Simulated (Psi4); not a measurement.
# C3H6O (SMILES C=CCO) at PBE0/cc-pVDZ

What is the vertical singlet–triplet gap of C3H6O at PBE0/cc-pVDZ? 

The calculation is run with Psi4 1.11.

**1. The molecule**

The species is C3H6O (10 atoms), meant as a singlet with charge 0. As SMILES, `C=CCO`. The coordinates come from a PBE0-D4/def2-TZVP relaxation. This is one conformer, not always the lowest.

Bond lengths: C1–C2 1.326 Å, C2–C3 1.492 Å, C3–O4 1.415 Å, C1–H5 1.086 Å, C1–H6 1.084 Å, C2–H7 1.088 Å, C3–H8 1.099 Å, C3–H9 1.094 Å, O4–H10 0.961 Å. Some angles: C1–C2–C3 124.1°, C2–C3–O4 112.1°, C1–C2–H7 120.2°, C3–C2–H7 115.7°, C2–C1–H5 121.2°, C2–C1–H6 121.9°, C2–C3–H8 109.9°, C2–C3–H9 110.3°, O4–C3–H8 111.5°, O4–C3–H9 105.3°.

**2. Energy and gradient at PBE0/cc-pVDZ**

Contents of input.json:

```json
{
  "schema_name": "qcschema_input",
  "schema_version": 1,
  "molecule": {
    "schema_name": "qcschema_molecule",
    "schema_version": 2,
    "symbols": ["C", "C", "C", "O", "H", "H", "H", "H", "H", "H"],
    "geometry": [-2.06807848, 1.7905155, 1.07001962, 0.26798206, 0.93930727, 0.7638273, 0.89807344, -1.6435893, -0.17540438, 2.43574359, -1.57355605, -2.3625545, -3.6935642, 0.605147, 0.66289703, -2.44817799, 3.68443682, 1.7512281, 1.87449493, 2.1576137, 1.16673581, -0.84648392, -2.71969384, -0.5057474, 2.0037333, -2.67048537, 1.23773282, 1.57627725, -0.56967684, -3.6086777],
    "molecular_charge": 0,
    "molecular_multiplicity": 1,
    "fix_symmetry": "c1"
  },
  "driver": "gradient",
  "model": {
    "method": "pbe0",
    "basis": "cc-pVDZ"
  },
  "keywords": {
    "puream": true,
    "e_convergence": 1e-09,
    "d_convergence": 1e-08,
    "scf_type": "pk",
    "dft_radial_points": 99,
    "dft_spherical_points": 590
  }
}
```

On the command line:

```
$ psi4 --qcschema input.json -n 1 --memory 2200MB
```

stdout, cut to the lines that bear on the results:

```text
[...]
  Running in c1 symmetry.
[...]
  Nuclear repulsion =  117.210421654866792
[...]
  Multiplicity = 1
[...]
  Nalpha       = 16
  Nbeta        = 16
[...]
    Number of basis functions: 86
[...]
   @RKS iter   1:  -192.64821899260042   -3.42790e-01   8.01746e-03 ADIIS/DIIS
[...]
   @RKS iter  11:  -192.89829690280584   -1.35287e-11   5.83570e-09 DIIS
[...]
    Orbital Energies [Eh]
    ---------------------
    Doubly Occupied:
       1A    -19.208820     2A    -10.276013     3A    -10.237653
       4A    -10.234538     5A     -1.047261     6A     -0.810717
       7A     -0.696754     8A     -0.584455     9A     -0.528861
      10A     -0.457863    11A     -0.457603    12A     -0.439586
      13A     -0.376932    14A     -0.337729    15A     -0.294566
      16A     -0.273388
[...]
  @RKS Final Energy:  -192.89829690280584
   => Energetics <=
    Nuclear Repulsion Energy =            117.2104216548667921
    One-Electron Energy =                -493.1149896701858779
    Two-Electron Energy =                 203.4214323643474529
    DFT Exchange-Correlation Energy =     -20.4151612518341672
    Empirical Dispersion Energy =           0.0000000000000000
    VV10 Nonlocal Energy =                  0.0000000000000000
    Total Energy =                       -192.8982969028058392
[...]
 Multipole Moments:
 ------------------------------------------------------------------------------------
     Multipole            Electronic (a.u.)      Nuclear  (a.u.)        Total (a.u.)
 ------------------------------------------------------------------------------------
 L = 1.  Multiply by 2.5417464519 to convert [e a0] to [Debye]
 Dipole X            :          1.6475951           -2.1194046           -0.4718095
 Dipole Y            :         -0.5578943            0.8353506            0.2774562
 Dipole Z            :         -1.2071815            1.2249965            0.0178150
 Magnitude           :                                                    0.5476345
[...]
  -Total Gradient:
     Atom            X                  Y                   Z
    ------   -----------------  -----------------  -----------------
       1        0.003562181401    -0.001838335663    -0.000770989560
       2       -0.003543447866     0.004788985634     0.001179362522
       3       -0.002334389512    -0.003970176204     0.007088081224
       4       -0.004812861161     0.003161599035    -0.003509744622
       5        0.004965449357     0.003630616821     0.001167376943
       6        0.001192330298    -0.005880210747    -0.002056963799
       7       -0.004854281926    -0.003433006826    -0.000974600691
       8        0.005256644006     0.003212990175    -0.000129783448
       9       -0.002860972726     0.002811844801    -0.003679475058
      10        0.003431277363    -0.002485657536     0.001683579225
[...]
```

Wall time 22 s (1 thread of Intel Xeon 6975P-C (Granite Rapids), shared host); peak memory 1 GiB.

**3. The triplet: the energy at UPBE0/cc-pVDZ**

Contents of calc.dat:

```
memory 2200 mb

molecule system {
  0 3
  C     -2.06807848     1.79051550     1.07001962
  C      0.26798206     0.93930727     0.76382730
  C      0.89807344    -1.64358930    -0.17540438
  O      2.43574359    -1.57355605    -2.36255450
  H     -3.69356420     0.60514700     0.66289703
  H     -2.44817799     3.68443682     1.75122810
  H      1.87449493     2.15761370     1.16673581
  H     -0.84648392    -2.71969384    -0.50574740
  H      2.00373330    -2.67048537     1.23773282
  H      1.57627725    -0.56967684    -3.60867770
  units au
  symmetry c1
  no_reorient
  no_com
}

set globals {
  reference            uks
  puream               true
  e_convergence        1e-09
  d_convergence        1e-08
  scf_type             pk
  dft_radial_points    99
  dft_spherical_points 590
  maxiter              100
}

E = energy("pbe0/cc-pVDZ")
print_variables()
```

On the command line:

```
$ psi4 -i calc.dat -o calc.out -n 1
```

calc.out, cut to the lines that bear on the results:

```text
[...]
  Running in c1 symmetry.
[...]
  Nuclear repulsion =  117.210421654866792
[...]
  Multiplicity = 3
[...]
  Nalpha       = 17
  Nbeta        = 15
[...]
    Number of basis functions: 86
[...]
   @UKS iter   1:  -192.29842914958931    6.99956e-03   9.19374e-03 DIIS/ADIIS
[...]
   @UKS iter  16:  -192.73728801892301   -3.60956e-12   4.19751e-09 DIIS
[...]
   @S^2 Observed:                2.008076990E+00
[...]
    Orbital Energies [Eh]
    ---------------------
    Alpha Occupied:
       1A    -19.209804     2A    -10.275298     3A    -10.237212
       4A    -10.233904     5A     -1.049636     6A     -0.842424
       7A     -0.706058     8A     -0.595808     9A     -0.533270
      10A     -0.466796    11A     -0.465054    12A     -0.448951
      13A     -0.380401    14A     -0.353548    15A     -0.341460
      16A     -0.284931    17A     -0.120044
    Alpha Virtual:
      18A      0.080028    19A      0.096632    20A      0.102089
      21A      0.122787    22A      0.160353    23A      0.166261
      24A      0.218037    25A      0.266637    26A      0.350121
[...]
  @UKS Final Energy:  -192.73728801892301
   => Energetics <=
    Nuclear Repulsion Energy =            117.2104216548667921
    One-Electron Energy =                -492.8747808548865805
    Two-Electron Energy =                 203.3854814723417519
    DFT Exchange-Correlation Energy =     -20.4584102912449453
    Empirical Dispersion Energy =           0.0000000000000000
    VV10 Nonlocal Energy =                  0.0000000000000000
    Total Energy =                       -192.7372880189230102
[...]
 Multipole Moments:
 ------------------------------------------------------------------------------------
     Multipole            Electronic (a.u.)      Nuclear  (a.u.)        Total (a.u.)
 ------------------------------------------------------------------------------------
 L = 1.  Multiply by 2.5417464519 to convert [e a0] to [Debye]
 Dipole X            :        -13.0143811           12.5400902           -0.4742909
 Dipole Y            :          5.8592261           -5.5837061            0.2755200
 Dipole Z            :          8.2706780           -8.2456121            0.0250659
 Magnitude           :                                                    0.5490823
[...]
```

Run time: 32 s. Hardware: 1 thread of Intel Xeon 6975P-C (Granite Rapids), shared host; peak memory 0.98 GiB.

**4. Results**

Level: PBE0/cc-pVDZ.

```
                                        quantity          value
                           singlet: total energy  -192.89830 Eh
                          singlet: dipole moment         1.39 D
                            singlet: HOMO energy       -7.44 eV
                            singlet: LUMO energy        0.25 eV
                          singlet: HOMO–LUMO gap        7.68 eV
               singlet: largest force on an atom     0.435 eV/Å
                           triplet: total energy  -192.73729 Eh
                          triplet: dipole moment         1.40 D
     triplet: HOMO energy (highest over α and β)       -3.27 eV
                                   triplet: ⟨S²⟩          2.008
vertical energy of the triplet above the singlet       4.381 eV
```

At this shape the triplet lies 4.38 eV (423 kJ/mol) above the singlet. The largest force (singlet) is 0.43 eV/Å: the shape isn't a stationary point for this species at this level.
